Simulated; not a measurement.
**AlH2F (built from SMILES [F][AlH2]): search for a transition state**

Wanted: the transition state of a 1,1-elimination (form F2–H3 and break Al1–F2, Al1–H3). The guess is relaxed with those distances held, a saddle search follows, and vibrations and two downhill relaxations check it.

Program: an electronic-structure code, Gaussian basis. Level of theory: PBE0-D4, def2-SVP first, then def2-TZVP. These are calculated values, not measurements.

**1. The system as given**

The guess: 4 atoms, charge 0, spin multiplicity 1.

Atoms are counted from 1 here; the program's logs count them from 0.

Bond lengths: Al1–F2 2.117 Å, Al1–H4 1.600 Å. Angles: F2–Al1–H4 162.3°.

Coordinates:

```mol
AlFH2
  3D, bonds by distance, orders not assigned

  4  2  0  0  0  0  0  0  0  0999 V2000
   -0.0633   -0.0077    0.6459 Al  0  0
    1.0826    0.4469   -1.0752 F   0  0
    0.2275   -0.3911   -1.2920 H   0  0
   -1.2468   -0.0481    1.7212 H   0  0
  1  2  8  0
  1  4  8  0
M  END
```

Distances that are to change: F2–H3 1.22 Å, Al1–F2 2.12 Å, Al1–H3 2.00 Å.

**2. Relaxing the guess with the reacting distances held**

hold/in.yaml

```yaml
crystal:
  periodic: [false, false, false]
  atoms:
    - {symbol: Al, position_ang: [-0.063300, -0.007700, 0.645900]}
    - {symbol: F, position_ang: [1.082600, 0.446900, -1.075200]}
    - {symbol: H, position_ang: [0.227500, -0.391100, -1.292000]}
    - {symbol: H, position_ang: [-1.246800, -0.048100, 1.721200]}
basis:
  gaussian: {orbitals: def2-SVP}
hamiltonian: {xc: pbe0, dispersion: d4}
relax: {f_tol: 0.08, max_steps: 120, escape_saddle: false, constraints: [{distance: [1, 2]}, {distance: [0, 1]}, {distance: [0, 2]}]}
```

Command:

```sh
> dft run in.yaml --threads 2 --pin off --events-out ev --progress --plain --max-ram 4352MiB
```

Further steps of the session: A starting Hessian; Saddle search in the small basis; Saddle search in triple zeta; Vibrations at the point found; Relaxing after a step of 0.30 Å one way along the mode; Relaxing after a step of 0.30 Å the other way along the mode.

Q: Predict the outcome of this session. Wanted: imaginary mode; barrier from the start side; barrier from the end side; energy of the step; pairs that change; zero-point energy at the saddle.

The runs gave:

| quantity | value |
| --- | --- |
| imaginary mode | 1256i cm⁻¹ |
| barrier from the start side | 328.5 kJ/mol |
| barrier from the end side | 45.2 kJ/mol |
| energy of the step | +283.3 kJ/mol |
| pairs that change | F2–H3 formed, Al1–F2 broken, Al1–H3 broken |
| zero-point energy at the saddle | 0.313 eV |

The point has a single imaginary mode (1256i cm⁻¹), as a transition state must. The two relaxations end on the structures that were planned. At PBE0-D4/def2-TZVP the electronic barrier is 328.5 kJ/mol, about 133 kT at 298 K, and the step runs 283.3 kJ/mol uphill. With so stiff a mode tunnelling counts: Wigner's rough correction is a factor of 2.5 at 298 K. A step off the saddle overshot and began above it in energy, so the link to its end is likely but not proven.

Time and hardware: 8 timed runs behind this (inputs of 4 atoms) took 0.3 to 8.5 s of wall time each (median 3.2 s), on 2 threads of Arm Neoverse V2. Of these: PBE0-D4/def2-SVP (2 runs), 2.5 to 5.5 s each; PBE0-D4/def2-TZVP (2 runs), 4 to 6 s each; PBE0-D4/def2-TZVP vibrational analysis, 8.5 s. This isn't a like-for-like benchmark. The hosts were shared with other jobs. The program was a development build.
